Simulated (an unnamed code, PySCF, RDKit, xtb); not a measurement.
# Which structure has the formula C2H2FS+?, part 2 of 2

Given the formula C2H2FS+ (charge +1) and nothing else, which arrangement of the atoms is the most stable in the gas at 600 K, and what are its properties?

xtb, the unnamed code and PySCF; isolated molecules.

## Step 12: Density, orbitals and dipole (PBE0/def2-TZVPD)

Contents of input.yaml:

```yaml
crystal:
  periodic: [false, false, false]
  atoms:
    - {symbol: C, position_ang: [-0.233095, -0.277385, -1.325564]}
    - {symbol: C, position_ang: [-0.471397, 0.810343, -0.363888]}
    - {symbol: F, position_ang: [-1.501033, 0.441819, 0.444533]}
    - {symbol: S, position_ang: [-0.033302, -1.410491, -2.277865]}
    - {symbol: H, position_ang: [0.455016, 0.976324, 0.210157]}
    - {symbol: H, position_ang: [-0.707411, 1.727739, -0.927802]}
basis:
  gaussian:
    orbitals: def2-TZVPD
total_charge: 1
hamiltonian:
  xc: {name: PBE0}
output: {forces: true, orbitals: {seedname: orbitals}}
```

Run with:

```console
$ dft run input.yaml --threads 1 --pin off --max-ram 2610MiB --events-out events.jsonl --progress --plain --runs-dir runs
```

The program printed (excerpt; [...] marks lines left out):

```text
Warning: RAYON_NUM_THREADS=1 ignored (pool sized by the plan → 1); use --threads N
Functional definition: PBE0
  name "PBE0"
[...]
962 factors; their error is unknown
[...]
mean field -15642.27062724 eV, -574.8428428391 hartree, gradient 1.3e-5 eV, S^2 0.000000; 0 other end points of the search recorded, 0 dependent functions left out
[...]
reference -15642.27065777 eV, -574.8428439611 hartree; 19, 19 occupied and 159, 159 virtual orbitals, 962 factors
Total energy: -15642.27065777 eV, -574.8428439611 hartree
Atom 0 at    -0.233095    -0.277385    -1.325564 Å, force     0.049338    -0.442349    -0.342490 eV/Å
Atom 1 at    -0.471397     0.810343    -0.363888 Å, force    -0.234944    -0.372702    -0.006107 eV/Å
Atom 2 at    -1.501033     0.441819     0.444533 Å, force     0.373488     0.160461    -0.275561 eV/Å
Atom 3 at    -0.033302    -1.410491    -2.277865 Å, force    -0.114736     0.737873     0.604435 eV/Å
Atom 4 at     0.455016     0.976324     0.210157 Å, force    -0.056871    -0.028521    -0.010009 eV/Å
Atom 5 at    -0.707411     1.727739    -0.927802 Å, force    -0.016275    -0.054763     0.029732 eV/Å
Dipole moment:     0.490263    -0.012443    -0.509020 e Å
```

Wall time 14 s (1 thread of AMD EPYC (Zen 3), shared host).

## Step 13: Frequencies after a tight-binding relaxation (GFN2-xTB)

Contents of start.xyz:

```xyz
6
c314
C     -0.233095    -0.277385    -1.325564
C     -0.471397     0.810343    -0.363888
F     -1.501033     0.441819     0.444533
S     -0.033302    -1.410491    -2.277865
H      0.455016     0.976324     0.210157
H     -0.707411     1.727739    -0.927802
```

Run with:

```console
$ xtb start.xyz --gfn 2 --ohess tight --chrg 1
```

The program printed (excerpt; [...] marks lines left out):

```text
* xtb version 6.7.1
[...]
          :  # basis functions                  24          :
[...]
          :  # electrons                        22          :
[...]
          :  Hamiltonian                  GFN2-xTB          :
[...]
          :  net charge                          1          :
          :  unpaired electrons                  0          :
[...]
   *** convergence criteria satisfied after 12 iterations ***
[...]
   *** GEOMETRY OPTIMIZATION CONVERGED AFTER 9 ITERATIONS ***
[...]
   *** convergence criteria satisfied after 3 iterations ***
[...]
         ::                     SUMMARY                     ::
         :::::::::::::::::::::::::::::::::::::::::::::::::::::
         :: total energy             -12.731022445432 Eh    ::
         :: gradient norm              0.000098266284 Eh/a0 ::
         :: HOMO-LUMO gap              2.822846796298 eV    ::
         ::.................................................::
         :: SCC energy               -12.859504451512 Eh    ::
         :: -> isotropic ES            0.132602671128 Eh    ::
         :: -> anisotropic ES         -0.007625380044 Eh    ::
         :: -> anisotropic XC          0.000777566316 Eh    ::
         :: -> dispersion             -0.002323423906 Eh    ::
         :: repulsion energy           0.128482006080 Eh    ::
         :: add. restraining           0.000000000000 Eh    ::
         :: total charge               1.000000000000 e     ::
         :::::::::::::::::::::::::::::::::::::::::::::::::::::
[...]
        11        2.0000           -0.6631566             -18.0454 (HOMO)
        12                         -0.5594189             -15.2226 (LUMO)
[...]
     #   Z          covCN         q      C6AA      α(0)
     1   6 C        1.961     0.039    30.081     8.857
     2   6 C        3.613     0.114    19.181     6.322
     3   9 F        0.788    -0.157    10.798     3.882
     4  16 S        0.982     0.628   116.397    18.248
     5   1 H        0.922     0.188     1.162     1.686
     6   1 H        0.922     0.188     1.162     1.686
[...]
          | TOTAL ENERGY              -12.731022445432 Eh   |
          | TOTAL ENTHALPY            -12.692593383974 Eh   |
          | TOTAL FREE ENERGY         -12.725414939527 Eh   |
          | GRADIENT NORM               0.000098276518 Eh/α |
[...]
```

## Step 14: Electronic excitations (TD-B3LYP/def2-SVPD)

An in-house driver calls PySCF's response routines at TD-B3LYP/def2-SVPD; it has no typed input.

The program printed:

```text
coarse grid: 6128 points
cycle   1  E = -574.7357270710  dE =  8.328e-01  |g| = 5.006e-01  |ddm| = 3.280e+00
cycle   2  E = -574.5985943450  dE =  1.371e-01  |g| = 9.873e-01  |ddm| = 1.376e+00
cycle   3  E = -574.7836032706  dE = -1.850e-01  |g| = 1.830e-01  |ddm| = 9.076e-01
cycle   4  E = -574.7898212764  dE = -6.218e-03  |g| = 1.139e-01  |ddm| = 3.209e-01
cycle   5  E = -574.7932431261  dE = -3.422e-03  |g| = 1.257e-02  |ddm| = 1.186e-01
cycle   6  E = -574.7932767442  dE = -3.362e-05  |g| = 1.794e-03  |ddm| = 1.971e-02
cycle   7  E = -574.7932775172  dE = -7.730e-07  |g| = 5.176e-04  |ddm| = 3.089e-03
final grid: 56512 points
cycle   8  E = -574.8553051827  dE = -1.155e-05  |g| = 4.006e-03  |ddm| = 3.521e-02
cycle   9  E = -574.8552982076  dE =  6.975e-06  |g| = 7.086e-03  |ddm| = 9.023e-03
cycle  10  E = -574.8553074411  dE = -9.234e-06  |g| = 1.665e-03  |ddm| = 6.620e-03
cycle  11  E = -574.8553081957  dE = -7.546e-07  |g| = 2.939e-04  |ddm| = 1.959e-03
cycle  12  E = -574.8553082151  dE = -1.943e-08  |g| = 7.466e-05  |ddm| = 3.640e-04
cycle  13  E = -574.8553082163  dE = -1.239e-09  |g| = 1.434e-05  |ddm| = 1.004e-04
cycle  14  E = -574.8553082164  dE = -5.866e-11  |g| = 3.290e-06  |ddm| = 3.053e-05
converged SCF energy = -574.8553082164

Static polarisability (au): isotropic 38.019, principal 27.397 29.266 57.392

Singlet excitations
state   eV       nm        f      main configurations
  1   4.5558    272.1   0.00014   H->L 0.96
  2   5.3114    233.4   0.02073   H->L+1 0.65, H-1->L 0.21, H-2->L 0.12
  3   5.5186    224.7   0.02108   H-1->L 0.74, H-2->L 0.14, H->L+1 0.11
  4   5.5747    222.4   0.00002   H-3->L 0.56, H-2->L+1 0.24, H-1->L+1 0.16
  5   5.7824    214.4   0.00003   H-1->L+1 0.48, H-3->L 0.37, H-2->L+1 0.15
  6   6.0547    204.8   0.04657   H-3->L+1 0.52, H-2->L 0.31, H->L+1 0.17
  7   6.0790    204.0   0.00108   H-2->L+1 0.60, H-1->L+1 0.36
  8   8.7041    142.4   0.14871   H-4->L 0.81

Triplet excitations (Tamm-Dancoff, eV): 4.0665 4.2118 4.4674
```

The roots found:

```tsv
excited state	energy (eV)	strength
1	4.556	0.0001
2	5.311	0.0207
3	5.519	0.0211
4	5.575	0.0000
5	5.782	0.0000
6	6.055	0.0466
7	6.079	0.0011
8	8.704	0.1487
```

## Step 15: NMR shieldings (GIAO PBE0/pcSseg-1)

An in-house driver calls PySCF's response routines at GIAO PBE0/pcSseg-1; it has no typed input.

The program printed:

```text
coarse grid: 6128 points
cycle   1  E = -574.6170099093  dE =  8.786e-01  |g| = 5.451e-01  |ddm| = 2.362e+00
cycle   2  E = -574.4790024958  dE =  1.380e-01  |g| = 1.015e+00  |ddm| = 9.934e-01
cycle   3  E = -574.6716058822  dE = -1.926e-01  |g| = 1.999e-01  |ddm| = 6.696e-01
cycle   4  E = -574.6797778339  dE = -8.172e-03  |g| = 9.911e-02  |ddm| = 2.330e-01
cycle   5  E = -574.6822077248  dE = -2.430e-03  |g| = 1.256e-02  |ddm| = 7.078e-02
cycle   6  E = -574.6822340858  dE = -2.636e-05  |g| = 1.058e-03  |ddm| = 1.084e-02
cycle   7  E = -574.6822343487  dE = -2.629e-07  |g| = 2.408e-04  |ddm| = 1.306e-03
final grid: 56512 points
cycle   8  E = -574.7144538126  dE = -3.545e-07  |g| = 9.569e-03  |ddm| = 1.569e-02
cycle   9  E = -574.7143286812  dE =  1.251e-04  |g| = 2.362e-02  |ddm| = 2.293e-02
cycle  10  E = -574.7144759508  dE = -1.473e-04  |g| = 2.115e-03  |ddm| = 1.746e-02
cycle  11  E = -574.7144769755  dE = -1.025e-06  |g| = 2.669e-04  |ddm| = 1.368e-03
cycle  12  E = -574.7144769837  dE = -8.149e-09  |g| = 1.155e-04  |ddm| = 2.383e-04
cycle  13  E = -574.7144769859  dE = -2.210e-09  |g| = 1.774e-05  |ddm| = 8.527e-05
cycle  14  E = -574.7144769860  dE = -9.618e-11  |g| = 1.492e-06  |ddm| = 2.043e-05
converged SCF energy = -574.7144769860

GIAO shielding tensors (ppm)
atom      isotropic    diamagn.    paramagn.     s11        s22        s33       span
  0 C      -34.813     272.179    -306.993   -211.631   -184.913    292.105    503.736
  1 C      103.424     240.001    -136.577     84.219     86.648    139.404     55.186
  2 F      414.698     468.767     -54.069    362.152    370.265    511.677    149.526
  3 S      248.440    1055.276    -806.836    -45.724    -35.418    826.463    872.187
  4 H       25.213      25.479      -0.266     21.961     24.802     28.875      6.915
  5 H       25.213      23.096       2.117     21.961     24.802     28.875      6.915
```

Isotropic shieldings, averaged over atoms that the bond graph makes equivalent (absolute, not shifts):

```tsv
atoms	shielding (ppm)
C1	-34.8
C2	103.4
F3	414.7
S4	248.4
H5, H6	25.21
```

## Step 16: One electron fewer at the same geometry (PBE0/def2-TZVPD)

input.yaml, as its differences from that of step 12:

```diff
@@ -10,7 +10,5 @@
 basis:
-  gaussian:
-    orbitals: def2-TZVPD
-total_charge: 1
-hamiltonian:
-  xc: {name: PBE0}
-output: {forces: true, orbitals: {seedname: orbitals}}
+  gaussian: {orbitals: def2-TZVPD}
+total_charge: 2
+magnetization: {spin_polarized: true, initial_magnetization: 1}
+hamiltonian: {xc: {name: PBE0}}
```

Run with:

```console
$ dft run input.yaml --threads 1 --pin off --max-ram 2610MiB --events-out events.jsonl --progress --plain --runs-dir runs
```

The program printed:

```text
Warning: RAYON_NUM_THREADS=1 ignored (pool sized by the plan → 1); use --threads N
Functional definition: PBE0
  name "PBE0"
  parameter a = 0.25
  parameter kappa = 0.804
  parameter beta = 0.06672455060314922
  exchange = (1 - a)*pbe_x(kappa = kappa, mu = beta*pi^2/3) + a*exact_x
  correlation = pbe_c(beta = beta)
962 factors; their error is unknown
mean field evaluation 1: about -15595.6340 eV, gradient 7.9e1 eV
mean field evaluation 2: about -15137.8895 eV, gradient 2.2e2 eV
mean field evaluation 4: about -15610.9062 eV, gradient 5.8e1 eV
mean field evaluation 8: about -15623.7946 eV, gradient 4.7e-1 eV
mean field evaluation 16: about -15623.8290 eV, gradient 7.0e-3 eV
mean field evaluation 32: about -15623.1925 eV, gradient 7.1e0 eV
mean field -15623.82898179 eV, -574.1651248690 hartree, gradient 2.4e-5 eV, S^2 0.768833; 3 other end points of the search recorded, 0 dependent functions left out
reference -15623.82900724 eV, -574.1651258045 hartree; 19, 18 occupied and 159, 160 virtual orbitals, 962 factors
Total energy: -15623.82900724 eV, -574.1651258045 hartree
```

It took 35 s on 1 thread of AMD EPYC (Zen 3), shared host; peak memory 0.42 GiB.

Difference from the parent: 18.44 eV.

## Step 17: One electron more at the same geometry (PBE0/def2-TZVPD)

input.yaml, as its differences from that of step 16:

```diff
@@ -1 +1,4 @@
+basis:
+  gaussian:
+    orbitals: def2-TZVPD
 crystal:
@@ -9,6 +12,8 @@
     - {symbol: H, position_ang: [-0.707411, 1.727739, -0.927802]}
-basis:
-  gaussian: {orbitals: def2-TZVPD}
-total_charge: 2
-magnetization: {spin_polarized: true, initial_magnetization: 1}
-hamiltonian: {xc: {name: PBE0}}
+magnetization:
+  spin_polarized: true
+  initial_magnetization: 1
+hamiltonian:
+  xc: {name: PBE0}
+scf:
+  lower_state_search: off
```

Run with:

```console
$ dft run input.yaml --threads 1 --pin off --max-ram 2610MiB --events-out events.jsonl --progress --plain --runs-dir runs
```

The program printed (excerpt; [...] marks lines left out):

```text
Warning: RAYON_NUM_THREADS=1 ignored (pool sized by the plan → 1); use --threads N
Functional definition: PBE0
  name "PBE0"
[...]
962 factors; their error is unknown
[...]
mean field -15649.55812034 eV, -575.1106532712 hartree, gradient 2.4e-6 eV, S^2 0.756487; 0 other end points of the search recorded, 0 dependent functions left out
reference -15649.55816679 eV, -575.1106549781 hartree; 20, 19 occupied and 158, 159 virtual orbitals, 962 factors
Total energy: -15649.55816679 eV, -575.1106549781 hartree
Checks for a lower state left out: stability, starts, cluster_reference, orbital_swaps, neighbouring_geometries, increment
```

Wall time 14 s (1 thread of AMD EPYC (Zen 3), shared host); peak memory 0.42 GiB.

Parent less the species with the added electron: 7.29 eV.

## Step 18: The triplet at the same geometry (PBE0/def2-TZVPD)

input.yaml, as its differences from that of step 17:

```diff
@@ -1,4 +1 @@
-basis:
-  gaussian:
-    orbitals: def2-TZVPD
 crystal:
@@ -12,8 +9,10 @@
     - {symbol: H, position_ang: [-0.707411, 1.727739, -0.927802]}
+basis:
+  gaussian:
+    orbitals: def2-TZVPD
+hamiltonian:
+  xc: {name: PBE0}
 magnetization:
   spin_polarized: true
-  initial_magnetization: 1
-hamiltonian:
-  xc: {name: PBE0}
-scf:
-  lower_state_search: off
+  initial_magnetization: 2
+total_charge: 1
```

Run with:

```console
$ dft run input.yaml --threads 1 --pin off --max-ram 2610MiB --events-out events.jsonl --progress --plain --runs-dir runs
```

The program printed:

```text
Warning: RAYON_NUM_THREADS=1 ignored (pool sized by the plan → 1); use --threads N
Functional definition: PBE0
  name "PBE0"
  parameter a = 0.25
  parameter kappa = 0.804
  parameter beta = 0.06672455060314922
  exchange = (1 - a)*pbe_x(kappa = kappa, mu = beta*pi^2/3) + a*exact_x
  correlation = pbe_c(beta = beta)
962 factors; their error is unknown
mean field evaluation 1: about -15623.4378 eV, gradient 5.7e1 eV
mean field evaluation 2: about -15427.5787 eV, gradient 1.8e2 eV
mean field evaluation 4: about -15635.6514 eV, gradient 2.4e1 eV
mean field evaluation 8: about -15637.8732 eV, gradient 5.0e-1 eV
mean field evaluation 16: about -15637.9055 eV, gradient 1.5e-3 eV
mean field evaluation 32: about -15638.2121 eV, gradient 1.6e-1 eV
mean field evaluation 64: about -15638.2101 eV, gradient 6.1e-2 eV
mean field -15638.21279436 eV, -574.6937202313 hartree, gradient 7.3e-6 eV, S^2 2.010725; 6 other end points of the search recorded, 0 dependent functions left out
reference -15638.21282833 eV, -574.6937214796 hartree; 20, 18 occupied and 158, 160 virtual orbitals, 962 factors
Total energy: -15638.21282833 eV, -574.6937214796 hartree
```

Run time: 1.7 min. Hardware: 1 thread of AMD EPYC (Zen 3), shared host; peak memory 0.6 GiB.

It lies 4.06 eV above the singlet.

## Step 19: Stability of the closed-shell solution (PBE0/def2-SVP)

Contents of job.py:

```python
from pyscf import gto, dft

system = gto.M(
    atom='''
C   -0.233095  -0.277385  -1.325564
C   -0.471397   0.810343  -0.363888
F   -1.501033   0.441819   0.444533
S   -0.033302  -1.410491  -2.277865
H    0.455016   0.976324   0.210157
H   -0.707411   1.727739  -0.927802
''',
    basis='def2-svp',
    verbose=3,
    spin=0,
    max_memory=1860,
    charge=1,
)

calc0 = dft.RKS(system)
calc0.xc = 'pbe0'
calc0 = calc0.density_fit(auxbasis='def2-universal-jkfit')
calc0.grids.level = 3
calc0.max_cycle = 100
calc0.kernel()
if not calc0.converged:
    calc0 = calc0.newton().run(calc0.mo_coeff, calc0.mo_occ)

energy = calc0.e_tot
print('Final energy', energy)
mo_i, mo_e, stable_i, stable_e = calc0.stability(internal=True, external=True, return_status=True)
print('stable: internal', stable_i, 'external', stable_e)
```

Run with:

```console
$ OMP_NUM_THREADS=1 python job.py
```

The program printed:

```text
converged SCF energy = -574.492325444809
Final energy -574.4923254448088
<class 'pyscf.df.df_jk.DFRKS'> wavefunction is stable in the internal stability analysis
<class 'pyscf.df.df_jk.DFRKS'> wavefunction is stable in the real -> complex stability analysis
<class 'pyscf.df.df_jk.DFRKS'> wavefunction is stable in the RHF/RKS -> UHF/UKS stability analysis
stable: internal True external True
```

## Step 20: Results

The summary covers parts 1 to 2.

| quantity | value |
| --- | --- |
| lowest structure found | FCC#[S+], singlet, Cs |
| next finalist | FC1=[S+]C1, singlet, 13.8 kcal/mol higher in G |
| share at equilibrium, among the finalists | 100.0 % |
| funnel | 43 starts, 25 minima at GFN2-xTB, 15 screening runs, 4 relaxed, 3 ranked |
| harmonic wavenumbers, lowest and highest (B3LYP/6-31G*) | 163 and 3060 cm⁻¹ |
| rotational constants, same geometry | 1.042, 0.09248, 0.08635 cm⁻¹ |
| HOMO energy (PBE0/def2-TZVPD) | -15.98 eV |
| LUMO energy (PBE0/def2-TZVPD) | -9.65 eV |
| HOMO–LUMO gap (PBE0/def2-TZVPD) | 6.34 eV |
| lowest excitation (TD-B3LYP/def2-SVPD) | 4.56 eV (f = 0.000) |
| strongest of the states computed, same level | 8.70 eV (f = 0.149) |
| lowest triplet excitation, same level, Tamm-Dancoff | 4.07 eV |
| vertical ionisation energy | 18.44 eV |
| vertical recombination energy (electron added) | 7.29 eV |
| vertical triplet less singlet | +4.06 eV |

`FCC#[S+]` comes out lowest. The margin of 13.8 kcal/mol over the next finalist is beyond the usual error of the last level; it says nothing of structures that weren't ranked. GFN2-xTB, HF/STO-3G, r2SCAN-D4/def2-SVP, B3LYP/6-31G*, HF/def2-TZVPP and MP2/def2-TZVPP already put its bonding pattern lowest among the structures in one piece. Lowest found is not proven lowest: the search is finite, and each finalist counts with one conformer. Patterns outside the rules of the enumeration were met only by chance.
